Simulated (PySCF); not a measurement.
## Computed NMR parameters against published values

Atoms are numbered as in `[CH3:1][CH:2]([CH3:3])[C:4]([NH2:5])=[O:6]`. Each H is labelled by its parent atom. Ha(N5) is cis to the C=O or C=S heteroatom; Hb(N5) is trans to the C=O or C=S heteroatom.

Theoretical values (PySCF): GFN2-xTB geometry, PBE0/pcSseg-1 with gauge-including orbitals. Single conformer, gas phase, non-relativistic Hamiltonian, equivalent nuclei averaged.

Reference values: measured (solution, not stated per compound (mostly CDCl3 or CCl4); Pretsch, Buehlmann, Badertscher, Structure Determination of Organic Compounds, 4th ed. (2009)).
```tsv
atoms	quantity	reference	computed	computed, scaled
C2	δ ¹³C	34.9	38.0	34.8
C1/C3	δ ¹³C	19.5	21.9	19.2
H(C2)	δ ¹H	2.44	1.98	1.96
H(C1)/H(C3)	δ ¹H	1.18	1.17	1.20
```

Computed shifts are σ(ref) − σ with the named reference compound (TMS for H and C) calculated as an isolated molecule at the same level. The measured values may be among those fitted. Shieldings were converted by linear fits to measured shifts (mostly CDCl3, TMS scale, for H and C): ¹³C (scatter 2.1 ppm rms, 2.3 ppm with the 13 outliers that the fit left out); ¹H (scatter 0.17 ppm rms, 0.18 ppm with the 4 outliers that the fit left out). A few per cent of atoms miss by over 2 rms, more outside the fitted compound classes. H not on carbon is unscaled (vs computed TMS).

Q: How far are the unscaled ¹³C shifts from the references?

A: Mean signed difference +2.75 ppm, mean absolute 2.75 ppm over 2 comparisons; the largest is +3.1 ppm at C2 (sp3 CH α to a carbonyl).

Q: How far are the unscaled ¹H shifts from the references?

A: Mean signed difference -0.23 ppm, mean absolute 0.23 ppm over 2 comparisons; the largest is -0.46 ppm at H(C2) (hydrogen on an sp3 CH α to a carbonyl).

Time and hardware: the PBE0/pcSseg-1 NMR shielding run behind this (15 atoms in its input) took 17 s on one thread (processor not recorded).
